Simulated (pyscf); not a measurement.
## Four-centre exchange: H₃C–Al(CH₃)–Cl + hydrogen fluoride (HF) → methane (CH₄) + H₃C–Al(F)–Cl

Gas phase, singlet surface, charge 0. Bonds broken: C1–Al2, F11–H12. Bonds formed: C1–H12, Al2–F11. PySCF, gas phase, ωB97X-D3(BJ)/def2-SVP geometries.

Transition state (Å):

```xyz
12

C      0.1594     0.9370     0.9548
Al    -1.5445    -0.1021     0.4467
C     -1.4302    -1.3923    -0.9930
Cl    -3.2869     1.0722     0.7050
H      0.7675     0.9440     1.8825
H     -0.1756     1.9819     0.8461
H      0.8734     0.6978     0.1492
H     -0.5301    -2.0243    -0.9124
H     -1.3903    -0.8828    -1.9713
H     -2.3100    -2.0566    -1.0130
F     -1.1435    -0.8992     2.1606
H     -0.4170    -0.1505     1.9475
```

One imaginary mode, 644i cm⁻¹; descent along it reached the two sides named, in the forms told below.

```csv
bond,change,reactant side (Å),saddle,product side
C1–Al2,breaks,1.963,2.059,2.7
F11–H12,breaks,0.935,1.065,2.318
C1–H12,forms,2.7,1.581,1.103
Al2–F11,forms,2.095,1.932,1.675
```

Electronic energies relative to the separated reactants (kcal/mol):

```csv
level,barrier,reaction energy,reverse barrier
ωB97X-D3(BJ)/def2-TZVP,-6.2,-45.5,39.3
PBE/def2-TZVP,-8.1,-45.5,37.4
r²SCAN/def2-TZVP,-9.5,-47.8,38.3
B3LYP-D3(BJ)/def2-TZVP,-5.4,-47.4,42.0
PBE0-D3(BJ)/def2-TZVP,-7.3,-44.5,37.2
M06-2X/def2-TZVP,-6.1,-46.2,40.1
ωB97M-D3(BJ)/def2-TZVP,-5.8,-46.3,40.5
HF/def2-TZVP,7.7,-50.4,58.0
```

With ωB97M-D3(BJ)/def2-TZVP energies and thermal terms (ideal gas, 1 atm, RRHO with modes under 100 cm⁻¹ raised to 100, one conformer, R ln 2 for rigid chiral ones), in kcal/mol:

```
T (K)   ΔH‡     ΔH     ΔG
-----  ----  -----  -----
298    -6.7  -45.2  -44.9
600    -7.1  -46.2  -44.2
900    -6.9  -47.0  -43.0
1200   -6.5  -47.5  -41.6
```

On the reactant side the descent ends in an adduct with a Al–F contact, 10.1 kcal/mol under the separated species and 4.0 kcal/mol under the saddle at ωB97X-D3(BJ)/def2-TZVP. On the product side the descent ends in a complex (not fully relaxed), 4.5 kcal/mol under the separated species and 43.8 kcal/mol under the saddle at ωB97X-D3(BJ)/def2-TZVP. At ωB97X-D3(BJ), PBE, r²SCAN, B3LYP-D3(BJ), PBE0-D3(BJ), M06-2X, ωB97M-D3(BJ) the saddle lies under the separated reactants, which points to a path from their complex (located at ωB97X-D3(BJ) alone). What is counted as formed (Al–F) is already present as a longer contact in the reactant adduct; forming that adduct is a step of its own. This is the saddle that the search found; another between the same sides may lie lower.
